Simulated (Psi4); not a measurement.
# TPSS/def2-SVP (density fitting with def2-universal-jkfit, sweep point 3) run of B2H5F (diborane mono F)

Aim: the vertical electron affinity of B2H5F (diborane mono F) at TPSS/def2-SVP (density fitting with def2-universal-jkfit, sweep point 3), from 2 runs. 

Program for the calculation: Psi4 1.11.

3 further runs of the same task are left out: 3 that didn't finish.

## (1) Starting point

The species is B2H5F (8 atoms), meant as a singlet with charge 0. The shape is that of a GFN2-xTB optimisation.

Some angles: F2–B1–B5 119.3°, F2–B1–H3 116.1°, H3–B1–B5 124.6°, B1–B5–H4 48.0°, B1–B5–H6 121.4°, B1–B5–H7 119.5°, B1–B5–H8 47.8°, H4–B5–H6 110.9°, H4–B5–H7 109.0°, H4–B5–H8 95.7°.

## (2) The energy at TPSS/def2-SVP (density fitting with def2-universal-jkfit, sweep point 3)

Contents of b2fh5.dat:

```
memory 1600 mb

molecule {
  0 1
  B     -0.25084225     1.65109151    -0.37898457
  F     -0.49370985     2.28957328    -2.81332977
  H     -0.38219711     3.31599692     1.08602560
  H      1.82131804     0.17338237    -0.04242435
  B      0.25762636    -1.65757327     0.45884440
  H      0.36751394    -3.23583473    -1.08797202
  H      0.46978591    -2.22381081     2.58837677
  H     -1.78947615    -0.31282526     0.18946394
  units au
  symmetry c1
}

set {
  basis def2-SVP
  puream true
  scf_type df
  dft_radial_points 99
  dft_spherical_points 590
  df_basis_scf def2-universal-jkfit
}

energy_value, wavefunction = energy('tpss', return_wfn=True)
```

On the command line:

```
$ psi4 -n 1 b2fh5.dat b2fh5.out
```

b2fh5.out:

```text
[...]
  Running in c1 symmetry.
[...]
  Nuclear repulsion =   63.204315805387502
[...]
  Multiplicity = 1
[...]
  Nalpha       = 12
  Nbeta        = 12
[...]
    Number of basis functions: 67
[...]
   @DF-RKS iter   1:  -152.36406694232187   -3.88955e-01   6.55951e-03 ADIIS/DIIS
[...]
   @DF-RKS iter   8:  -152.49430261969897   -1.66096e-08   4.13448e-07 DIIS
[...]
    Orbital Energies [Eh]
    ---------------------
    Doubly Occupied:
       1A    -24.421592     2A     -6.689710     3A     -6.621552
       4A     -1.111853     5A     -0.616772     6A     -0.478601
       7A     -0.433768     8A     -0.423367     9A     -0.392056
      10A     -0.348678    11A     -0.325321    12A     -0.313044
[...]
  @DF-RKS Final Energy:  -152.49430261969897
   => Energetics <=
    Nuclear Repulsion Energy =             63.2043158053875018
    One-Electron Energy =                -332.9901988896834268
    Two-Electron Energy =                 137.7940093812494808
    DFT Exchange-Correlation Energy =     -20.5024289166525548
    Empirical Dispersion Energy =           0.0000000000000000
    VV10 Nonlocal Energy =                  0.0000000000000000
    Total Energy =                       -152.4943026196989706
[...]
 Multipole Moments:
 ------------------------------------------------------------------------------------
     Multipole            Electronic (a.u.)      Nuclear  (a.u.)        Total (a.u.)
 ------------------------------------------------------------------------------------
 L = 1.  Multiply by 2.5417464519 to convert [e a0] to [Debye]
 Dipole X            :         -0.6529082            0.6706130            0.0177048
 Dipole Y            :          3.1322115           -3.1401879           -0.0079764
 Dipole Z            :         -3.5090946            3.7714057            0.2623111
 Magnitude           :                                                    0.2630289
[...]
```

Run time: 19 s. Hardware: 1 thread of Intel Xeon 6975P-C (Granite Rapids), shared host; peak memory 1.2 GiB.

## (3) The doublet anion

Contents of b2fh5.inp:

```
memory 1600 MB

molecule molecule1 {
  -1 2
  B     -0.25084225     1.65109151    -0.37898457
  F     -0.49370985     2.28957328    -2.81332977
  H     -0.38219711     3.31599692     1.08602560
  H      1.82131804     0.17338237    -0.04242435
  B      0.25762636    -1.65757327     0.45884440
  H      0.36751394    -3.23583473    -1.08797202
  H      0.46978591    -2.22381081     2.58837677
  H     -1.78947615    -0.31282526     0.18946394
  units bohr
  symmetry c1
}

set globals {
  reference uks
  puream true
  scf_type df
  dft_radial_points 99
  dft_spherical_points 590
  df_basis_scf def2-universal-jkfit
  maxiter 100
}

e = energy("tpss/def2-SVP")
```

On the command line:

```
$ psi4 -n 1 b2fh5.inp b2fh5.out
```

b2fh5.out:

```text
[...]
  Running in c1 symmetry.
[...]
  Nuclear repulsion =   63.204315805387502
[...]
  Multiplicity = 2
[...]
  Nalpha       = 13
  Nbeta        = 12
[...]
    Number of basis functions: 67
[...]
   @DF-UKS iter   1:  -152.13427228842460   -1.59161e-01   9.52636e-03 ADIIS/DIIS
[...]
   @DF-UKS iter  10:  -152.43368283878698   -3.59645e-09   1.63201e-07 DIIS
[...]
   @S^2 Observed:                7.542162656E-01
[...]
    Orbital Energies [Eh]
    ---------------------
    Alpha Occupied:
       1A    -24.173181     2A     -6.400535     3A     -6.348940
       4A     -0.867742     5A     -0.357330     6A     -0.238189
       7A     -0.189048     8A     -0.182569     9A     -0.148962
      10A     -0.102008    11A     -0.083637    12A     -0.071040
      13A      0.169911
    Alpha Virtual:
      14A      0.257078    15A      0.299379    16A      0.320716
      17A      0.338781    18A      0.361625    19A      0.384264
      20A      0.414960    21A      0.432513    22A      0.461905
      23A      0.479960    24A      0.487141    25A      0.514833
[...]
  @DF-UKS Final Energy:  -152.43368283878698
   => Energetics <=
    Nuclear Repulsion Energy =             63.2043158053875018
    One-Electron Energy =                -338.9578666088132195
    Two-Electron Energy =                 144.0934083809494552
    DFT Exchange-Correlation Energy =     -20.7735404163107447
    Empirical Dispersion Energy =           0.0000000000000000
    VV10 Nonlocal Energy =                  0.0000000000000000
    Total Energy =                       -152.4336828387869787
[...]
 Multipole Moments:
 ------------------------------------------------------------------------------------
     Multipole            Electronic (a.u.)      Nuclear  (a.u.)        Total (a.u.)
 ------------------------------------------------------------------------------------
 L = 1.  Multiply by 2.5417464519 to convert [e a0] to [Debye]
 Dipole X            :         -0.8732009            0.6706130           -0.2025879
 Dipole Y            :          4.1796454           -3.1401879            1.0394574
 Dipole Z            :         -4.6929682            3.7714057           -0.9215625
 Magnitude           :                                                    1.4038487
[...]
```

Wall time 39 s (1 thread of Intel Xeon 6975P-C (Granite Rapids), shared host); peak memory 1.2 GiB.

## (4) What came out

Level: TPSS/def2-SVP (density fitting with def2-universal-jkfit, sweep point 3).

```
                                         quantity          value
                      singlet B2H5F: total energy  -152.49430 Eh
                     singlet B2H5F: dipole moment         0.67 D
                       singlet B2H5F: HOMO energy       -8.52 eV
                       singlet B2H5F: LUMO energy       -1.33 eV
                     singlet B2H5F: HOMO–LUMO gap        7.18 eV
                      doublet anion: total energy  -152.43368 Eh
doublet anion: HOMO energy (highest over α and β)        4.62 eV
 doublet anion: LUMO energy (lowest over α and β)        5.90 eV
                              doublet anion: ⟨S²⟩          0.754
vertical electron affinity (to the doublet anion)      -1.650 eV
```

What this shows: The anion lies 1.65 eV (159 kJ/mol) above the neutral: the electron isn't bound at this level, and such a value depends on the basis. Without diffuse functions anions come out too high. The HOMO (doublet anion) lies at positive energy, 4.62 eV, as semi-local functionals often give for anions; only total energies tell whether the electron is bound.
